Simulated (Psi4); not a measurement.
**CH2N2 (methanediimine) at PBE/def2-TZVP**

What is the energy change on altering one bond length of CH2N2 (methanediimine) at PBE/def2-TZVP? 

The calculation is run with Psi4 1.11.

1 further run of the same task is left out (set aside as unsound or not needed).

### Step 1. The structure to begin with

CH2N2 has 5 atoms, charge 0, and is taken as a singlet. As SMILES, `N=C=N`. The shape is that of a PBE0-D4/def2-TZVP optimisation.

Bond lengths: N1–C2 1.217 Å, C2–N3 1.217 Å, N1–H4 1.010 Å, N3–H5 1.010 Å. Angles: N1–C2–N3 171.2°, C2–N1–H4 119.5°, C2–N3–H5 119.5°.

### Step 2. Energy and gradient at PBE/def2-TZVP

Contents of ch2n2.inp:

```
memory 2.2 GB

molecule {
  0 1
  N     -2.31115395    -0.37246502    -0.06612152
  C     -0.01528788    -0.26384356    -0.14297668
  N      2.26260688    -0.46464586    -0.38733716
  H     -3.34092240     1.17644900    -0.49537281
  H      3.40477625    -0.07547566     1.09180817
  units bohr
  symmetry c1
}

set puream true
set e_convergence 1e-09
set d_convergence 1e-08
set scf_type pk
set dft_radial_points 99
set dft_spherical_points 590

gradient('pbe/def2-TZVP')
print_variables()
```

The run is started by

```
psi4 -n 1 ch2n2.inp ch2n2.out
```

ch2n2.out, cut to the lines that bear on the results:

```text
[...]
  Running in c1 symmetry.
[...]
  Nuclear repulsion =   60.379960346699470
[...]
  Multiplicity = 1
[...]
  Nalpha       = 11
  Nbeta        = 11
[...]
    Number of basis functions: 105
[...]
   @RKS iter   1:  -148.29566784631257   -5.23782e-02   9.16960e-03 ADIIS/DIIS
[...]
   @RKS iter  11:  -148.67697635764841   -1.02318e-11   3.78867e-09 DIIS
[...]
    Orbital Energies [Eh]
    ---------------------
    Doubly Occupied:
       1A    -13.994063     2A    -13.994043     3A     -9.972986
       4A     -0.883118     5A     -0.824261     6A     -0.542834
       7A     -0.500636     8A     -0.371240     9A     -0.363565
      10A     -0.254150    11A     -0.253375
[...]
  @RKS Final Energy:  -148.67697635764841
   => Energetics <=
    Nuclear Repulsion Energy =             60.3799603466994697
    One-Electron Energy =                -320.0524366650635670
    Two-Electron Energy =                 130.7881580680252966
    DFT Exchange-Correlation Energy =     -19.7926581073096131
    Empirical Dispersion Energy =           0.0000000000000000
    VV10 Nonlocal Energy =                  0.0000000000000000
    Total Energy =                       -148.6769763576484138
[...]
 Multipole Moments:
 ------------------------------------------------------------------------------------
     Multipole            Electronic (a.u.)      Nuclear  (a.u.)        Total (a.u.)
 ------------------------------------------------------------------------------------
 L = 1.  Multiply by 2.5417464519 to convert [e a0] to [Debye]
 Dipole X            :         -0.0106741            0.0505563            0.0398822
 Dipole Y            :         -0.1826817            0.8717852            0.6891035
 Dipole Z            :         -0.0990261            0.4722775            0.3732514
 Magnitude           :                                                    0.7847107
[...]
  -Total Gradient:
     Atom            X                  Y                   Z
    ------   -----------------  -----------------  -----------------
       1        0.015340540419     0.006053321966    -0.001365396553
       2       -0.000188225153    -0.003200591012    -0.001730147815
       3       -0.014775168067     0.003513893690     0.006539870604
       4        0.004943161185    -0.005201439093     0.001449002031
       5       -0.005320317727    -0.001165610209    -0.004893443620
[...]
```

Run time: 21 s. Hardware: 1 thread of AMD EPYC 7R43 (Zen 3), shared host; peak memory 0.81 GiB.

### Step 3. The distorted shape: a single-point energy at PBE/def2-TZVP

Contents of input.dat:

```
memory 2200 mb

molecule geom {
  0 1
  N     -1.48738265    -1.61153198     0.27726062
  C      0.80848342    -1.50291053     0.20040546
  N      3.08637819    -1.70371282    -0.04395503
  H     -3.34092240     1.17644900    -0.49537281
  H      4.22854755    -1.31454263     1.43519030
  units au
  symmetry c1
}

set globals {
  basis                def2-TZVP
  puream               true
  e_convergence        1e-09
  d_convergence        1e-08
  scf_type             pk
  dft_radial_points    99
  dft_spherical_points 590
}

energy_value, wavefunction = energy('pbe', return_wfn=True)
oeprop(wavefunction, 'DIPOLE', 'WIBERG_LOWDIN_INDICES', 'QUADRUPOLE', title='PBE')
print_variables()
```

The run is started by

```
psi4 -n 1 input.dat output.dat
```

output.dat, cut to the lines that bear on the results:

```text
[...]
  Running in c1 symmetry.
[...]
  Nuclear repulsion =   58.078420034560786
[...]
  Multiplicity = 1
[...]
  Nalpha       = 11
  Nbeta        = 11
[...]
    Number of basis functions: 105
[...]
   @RKS iter   1:  -147.97786824812573    8.10475e-02   9.75134e-03 ADIIS/DIIS
[...]
   @RKS iter  15:  -148.55391809362078   -1.76215e-12   7.78891e-10 DIIS
[...]
    Orbital Energies [Eh]
    ---------------------
    Doubly Occupied:
       1A    -14.020317     2A    -14.013230     3A     -9.968318
       4A     -0.885690     5A     -0.813064     6A     -0.535364
       7A     -0.396751     8A     -0.373819     9A     -0.359954
      10A     -0.257360    11A     -0.253018
[...]
  @RKS Final Energy:  -148.55391809362078
   => Energetics <=
    Nuclear Repulsion Energy =             58.0784200345607857
    One-Electron Energy =                -315.4747495714877914
    Two-Electron Energy =                 128.4627579908440111
    DFT Exchange-Correlation Energy =     -19.6203465475378067
    Empirical Dispersion Energy =           0.0000000000000000
    VV10 Nonlocal Energy =                  0.0000000000000000
    Total Energy =                       -148.5539180936207799
[...]
 Multipole Moments:
 ------------------------------------------------------------------------------------
     Multipole            Electronic (a.u.)      Nuclear  (a.u.)        Total (a.u.)
 ------------------------------------------------------------------------------------
 L = 1.  Multiply by 2.5417464519 to convert [e a0] to [Debye]
 Dipole X            :          0.6282910           -0.3385649            0.2897261
 Dipole Y            :         -0.7798843            1.4570776            0.6771933
 Dipole Z            :          0.0587468            0.3100756            0.3688224
 Magnitude           :                                                    0.8237487
 L = 2.  Multiply by 1.3450342976 to convert [e a0^2] to [Debye ang]
 Quadrupole XX       :       -114.0476379          102.1050174          -11.9426205
 Quadrupole XY       :         10.0951071          -11.9248490           -1.8297418
[...]
```

It took 18 s on 1 thread of AMD EPYC 7R43 (Zen 3), shared host; peak memory 0.81 GiB.

### Step 4. Results

Level: PBE/def2-TZVP.

| quantity | value |
| --- | --- |
| first shape: total energy | -148.67698 Eh |
| first shape: dipole moment | 1.99 D |
| first shape: HOMO energy | -6.89 eV |
| first shape: LUMO energy | -0.34 eV |
| first shape: HOMO–LUMO gap | 6.55 eV |
| first shape: largest force on an atom | 0.851 eV/Å |
| distorted shape: total energy | -148.55392 Eh |
| distorted shape: dipole moment | 2.09 D |
| distorted shape: HOMO energy | -6.88 eV |
| distorted shape: LUMO energy | -4.71 eV |
| distorted shape: HOMO–LUMO gap | 2.17 eV |
| energy change with the N1–H4 bond stretched from 1.010 to 1.818 Å | 3.349 eV |

In words: One bond (distorted shape) is far stretched, which a spin-restricted single reference describes badly; a broken-symmetry solution may lie lower. With the N1–H4 bond stretched from 1.010 to 1.818 Å the energy rises by 3.35 eV (323 kJ/mol). The first shape isn't relaxed at this level, so the change isn't measured from a minimum. A restricted reference can't describe the breaking bond well at this length. The largest force (first shape) is 0.85 eV/Å: the shape isn't a stationary point for this species at this level.
